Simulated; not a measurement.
## SnH⁻, triplet along the distance Sn1-H2

Starting geometry (PBE0/def2-TZVPD stationary point for this spin):

```tsv
atom	x (Å)	y (Å)	z (Å)
Sn	0.0000	0.0000	0.0000
H	0.0000	0.0000	1.8112
```

From there H2 moves along the line of the two atoms named below, all else staying in place; atoms are numbered as listed. Energies are in kJ/mol, counted from the starting geometry at the same level. Kohn–Sham curves are unrestricted where that lies lower.

Basis def2-SVPD with its core potentials. Only valence electrons are correlated (noble-gas cores and the filled d shells of p-block atoms frozen). No spin–orbit coupling is included; scalar relativity enters through the core potentials alone.

Unrestricted Kohn–Sham rows aren't spin-pure: their determinants' ⟨S²⟩ exceeds S(S+1) by up to 1.00, so they mix in states of higher spin. The highest occupied Kohn–Sham level of the anion is positive, up to +1.84 eV, so in those functionals the extra electron is held by the basis alone, which enters their differences from the reference. A value is left out where its run failed or describes another state than the reference as far as symmetry and spin tell, or, spin-broken singlets apart, can't be checked.

In so small a basis the reference is far from its limit while semilocal and hybrid functionals are nearer theirs (RPA and double hybrids share part of the reference's basis error), so the functionals' errors here hold much of the reference's basis and frozen-core error, which can add to them or hide them.

Full CI is exact within this basis and frozen core; it isn't the basis-set limit.

```json
{"distance Sn1-H2 (Å)": "1.474", "full CI": "91.5", "SPW92": "81.7", "PBE": "88.2", "r2SCAN": "82.2", "PBE0": "83.3", "B3LYP": "86.1", "wB97M-V": "80.3", "B2PLYP": "85.7", "RPA-PBE": "94.4"}
{"distance Sn1-H2 (Å)": "1.636", "full CI": "21.7", "SPW92": "18.0", "PBE": "21.0", "r2SCAN": "17.8", "PBE0": "18.2", "B3LYP": "19.8", "wB97M-V": "16.8", "B2PLYP": "19.2", "RPA-PBE": "23.3"}
{"distance Sn1-H2 (Å)": "1.811", "full CI": "0.0", "SPW92": "0.0", "PBE": "0.0", "r2SCAN": "0.0", "PBE0": "0.0", "B3LYP": "0.0", "wB97M-V": "0.0", "B2PLYP": "0.0", "RPA-PBE": "0.0"}
{"distance Sn1-H2 (Å)": "2.022", "full CI": "9.5", "SPW92": "12.2", "PBE": "9.1", "r2SCAN": "12.8", "PBE0": "12.6", "B3LYP": "10.4", "wB97M-V": "14.1", "B2PLYP": "11.8", "RPA-PBE": "7.5"}
{"distance Sn1-H2 (Å)": "2.244", "full CI": "35.9", "SPW92": "41.3", "PBE": "35.2", "r2SCAN": "42.3", "PBE0": "42.3", "B3LYP": "37.7", "wB97M-V": "45.0", "B2PLYP": "40.7", "RPA-PBE": "32.1"}
{"distance Sn1-H2 (Å)": "2.458", "full CI": "65.3", "SPW92": "73.5", "PBE": "64.8", "r2SCAN": "74.6", "PBE0": "74.9", "B3LYP": "68.2", "wB97M-V": "78.7", "B2PLYP": "72.7", "RPA-PBE": "59.7"}
{"distance Sn1-H2 (Å)": "2.840", "full CI": "114.4", "SPW92": "127.2", "PBE": "114.2", "r2SCAN": "125.9", "PBE0": "128.1", "B3LYP": "119.0", "wB97M-V": "135.4", "B2PLYP": "127.1", "RPA-PBE": "104.8"}
{"distance Sn1-H2 (Å)": "3.387", "full CI": "168.1", "SPW92": "182.2", "PBE": "163.4", "r2SCAN": "170.9", "PBE0": "177.9", "B3LYP": "168.7", "wB97M-V": "194.9", "B2PLYP": "179.1", "RPA-PBE": "148.6"}
{"distance Sn1-H2 (Å)": "3.942", "full CI": "202.4", "SPW92": "211.4", "PBE": "188.7", "r2SCAN": "194.2", "PBE0": "204.1", "B3LYP": "194.7", "wB97M-V": "228.4", "B2PLYP": "207.0", "RPA-PBE": "168.0"}
{"distance Sn1-H2 (Å)": "4.987", "full CI": "226.5", "SPW92": "231.4", "PBE": "205.3", "r2SCAN": "–", "PBE0": "224.6", "B3LYP": "214.4", "wB97M-V": "256.1", "B2PLYP": "230.9", "RPA-PBE": "168.7"}
{"distance Sn1-H2 (Å)": "6.210", "full CI": "231.3", "SPW92": "234.0", "PBE": "206.5", "r2SCAN": "214.0", "PBE0": "230.0", "B3LYP": "218.9", "wB97M-V": "259.5", "B2PLYP": "240.4", "RPA-PBE": "146.3"}
```

PBE at 6.210 Å lies 24.8 kJ/mol (11 %) below the reference in this basis. wB97M-V at 6.210 Å lies 28.2 kJ/mol (12 %) above the reference in this basis. r2SCAN at 6.210 Å lies 17.3 kJ/mol (7 %) below the reference in this basis.

Cost: 231 timed runs behind this (inputs of 2 atoms) took 1 s to 4.7 min of wall time each (median 6 s), on one thread of AMD EPYC. Of these: SPW92/def2-SVPD (11 runs), 1 to 7.5 s each; PBE/def2-SVPD (11 runs), 1.9 to 16 s each; B3LYP/def2-SVPD (11 runs), 3.1 to 21 s each; B2PLYP/def2-SVPD (11 runs), 3.6 to 21 s each; r2SCAN/def2-SVPD (11 runs), 4.1 to 33 s each; wB97M-V/def2-SVPD (11 runs), 9.6 to 65 s each. Launch command: `dft run in.yaml --threads 1 --pin off --events-out ev --progress --plain --max-ram 2393MiB`. Each time covers all that its run computed. The hosts were shared, so the times are rough. The program was a development build.
